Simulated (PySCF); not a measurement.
Simulated outer-valence photoelectron spectrum of malondialdehyde (`O=CCC=O`). The calculation used EOM-IP-CCSD/aug-cc-pVDZ in PySCF, restricted Hartree–Fock reference, 5 core orbitals frozen, non-relativistic, gas phase, PBE0-D3(BJ)/def2-SVP geometry.

Each root has a Gaussian of 0.6 eV full width with its one-hole share as area; cross sections and vibrations are left out, and the highest printed point is 100.

(ionisation energy (eV), intensity): (9.2, 1), (9.4, 7), (9.6, 28), (9.8, 58), (10.0, 65), (10.2, 41), (10.4, 22), (10.6, 35), (10.8, 62), (11.0, 62), (11.2, 33), (11.4, 10), (11.6, 2), (11.8, 0), (12.0, 0), (12.2, 0), (12.4, 0), (12.6, 0), (12.8, 3), (13.0, 16), (13.2, 45), (13.4, 66), (13.6, 56), (13.8, 40), (14.0, 51), (14.2, 67), (14.4, 55), (14.6, 41), (14.8, 58), (15.0, 88), (15.2, 100), (15.4, 86), (15.6, 52), (15.8, 29), (16.0, 40), (16.2, 66), (16.4, 75), (16.6, 73), (16.8, 74), (17.0, 54), (17.2, 23), (17.4, 6), (17.6, 1)

Q: Where are the maxima, and how many lines lie under the curve?

A: 7 maxima, at 9.9, 10.9, 13.4, 14.2, 15.2, 16.4 and 16.7 eV, from 8 lines. At this width some lines have no maximum of their own.

Q: List the lines with their holes.

A: 
```tsv
E (eV)	leading hole (HF orbital)	area	Koopmans (eV)
9.94	HOMO	0.95	11.53
10.90	HOMO-1	0.95	12.59
13.43	HOMO-2	0.95	14.10
14.22	HOMO-3	0.94	14.83
15.00	HOMO-4	0.94	16.53
15.39	HOMO-5	0.94	17.25
16.28	HOMO-6	0.94	17.81
16.83	HOMO-7	0.94	18.69
```

The widest gap, 2.53 eV, lies between 10.90 and 13.43 eV. Only orbitals with −ε under 21 eV, eight at most, were ionised, so the high end of the curve may lack lines.

The values belong to the conformer `[O:1]=[CH:2][CH2:3][CH:4]=[O:5]`: O1–C2–C3–C4 11°, C2–C3–C4–O5 144°.

Cost: the PySCF run behind this (9 atoms in its input) took 4.1 min on one thread (processor not recorded).
